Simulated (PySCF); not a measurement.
Structure problem from calculated spectra and properties.

Formula: C3H6S.

- 1H NMR: chemical shifts (computed TMS as zero) by class: 5.95 (1 H), 5.36 (1 H), 5.26 (1 H), 2.08 (3 H) ppm [GIAO PBE0/pcSseg-1]
- Rotational structure: rotational constants A, B, C: 18.583, 3.468, 2.979 GHz [PBE0-D3(BJ)/def2-SVP]
- 13C NMR: chemical shifts (computed TMS as zero) by class: 147.1 (1 C), 115.4 (1 C), 20.0 (1 C) ppm [GIAO PBE0/pcSseg-1]
- Polarisability: 61.4 au [CAM-B3LYP/def2-SVPD]
- Dipole: 1.62 D [CAM-B3LYP/def2-SVPD]
- Triplet: lowest triplet excitation (Tamm–Dancoff): 3.68 eV [TDA CAM-B3LYP/def2-SVPD]

Gas-phase values; electronic properties from PySCF, density fitting. Levels stand in brackets. The structure is a single PBE0-D3(BJ)/def2-SVP conformer in the gas phase; no vibrational or solvent corrections. NMR values are class means; diastereotopic atoms form classes of their own.

Q: Give a SMILES that accounts for the data.

A: Numbering: `[CH2:1]=[CH:2][S:3][CH3:4]`. Its formula, C3H6S, gives 1 degree of unsaturation: 0 rings and 1 π bond in the structure found. 3 carbons fall into 3 classes; from least to most shielded: alkene CH carbon [C2] (147.1 ppm), terminal =CH2 carbon [C1] (115.4 ppm), S-methyl carbon [C4] (20.0 ppm). Hydrogen classes from least to most shielded: 1 H on an alkene CH carbon, C2 (5.95 ppm), 1 H on a terminal =CH2 carbon, C1 (5.36 ppm), 1 H on a terminal =CH2 carbon, C1 (5.26 ppm), 3 H on an S-methyl carbon, C4 (2.08 ppm). The optimised geometry has point group Cs and is an asymmetric top. Structure: `C=CSC`. Computed isomers that give other values at the same levels: `CC(C)=S` (rotational constant A: 8.763 GHz; this holds for the one conformer computed); `C[C@H]1CS1` (rotational constant A: 11.720 GHz; this holds for the one conformer computed); `SC1CC1` (13C chemical shifts (computed TMS as zero) by class: 14.0 (1 C), 12.1 (2 C) ppm). The assignments are read from this structure; whether some other isomer fits the data as well wasn't checked.

Shape of the structure used: `[CH2:1]=[CH:2][S:3][CH3:4]`: C1–C2–S3–C4 -179°.

Wall-clock times with 10 atoms in the input: PBE0/pcSseg-1 NMR shielding (2 runs), 4.8 to 5.8 s each; PBE0-D3(BJ)/def2-SVP geometry optimisation (3 runs), 11 to 28 s each; TDDFT CAM-B3LYP/def2-SVPD, 18 s. They ran on one thread of Arm Neoverse N1 or Arm Neoverse V2 (where recorded). This isn't a like-for-like benchmark. Some hosts were shared with other jobs.
